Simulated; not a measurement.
Job for the program: U-B2PLYP/def2-TZVPP on C2H2 (SMILES C#C), 2S+1 = 1, a spin state set in the input, which need not be the lowest.

Input:
```yaml
crystal:
  periodic: [false, false, false]
  atoms:
    - {symbol: C, position_ang: [-0.00000000, -0.00000000, -0.59839536]}
    - {symbol: C, position_ang: [0.00000000, 0.00000000, 0.59839536]}
    - {symbol: H, position_ang: [-0.00000000, -0.00000000, -1.66106504]}
    - {symbol: H, position_ang: [0.00000000, 0.00000000, 1.66106504]}
basis:
  gaussian:
    orbitals: def2-TZVPP
hamiltonian:
  xc: {name: B2PLYP}
correlation: {electrons: outside_noble_gas}
magnetization: {spin_polarized: true, initial_magnetization: 0}
```

The head of its log:

```
Functional definition: B2PLYP
[...]
integrals: 0.04 GiB planned
534 factors; integrals over basis functions are off by at most 9.9e-4 eV
mean field: 0.24 GiB planned
mean field evaluation 1: about -2097.7814 eV, gradient 2.4e1 eV
mean field evaluation 2: about -2097.7848 eV, gradient 2.4e1 eV
mean field evaluation 4: about -2100.4341 eV, gradient 7.7e-1 eV
mean field evaluation 8: about -2100.4372 eV, gradient 4.9e-4 eV
mean field -2100.43721853 eV, -77.1896440536 hartree, gradient 4.5e-6 eV, S^2 0.000000; 0 other end points of the search recorded, 0 dependent functions left out
2 core orbitals not correlated
reference -2100.43733750 eV, -77.1896484257 hartree; 5, 5 occupied and 83, 83 virtual orbitals, 534 factors
```

Q: Give the final energy of this run.

A: -77.2929 hartree.
